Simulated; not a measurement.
How the surface energy of the (0001) face of hcp Cd moves with the method

No measured value is used here.

```csv
level (code),value (J/m²)
LDA,0.39
PBE,0.23
PBEsol,…
```

What belongs in the gaps?


- PBEsol, value (J/m²): 0.34

Computed faces are unreconstructed. Each level is taken at its own relaxed cell. The program's density-functional and Hartree–Fock values are scalar-relativistic unless marked +SOC, with PAW data made under PBE.
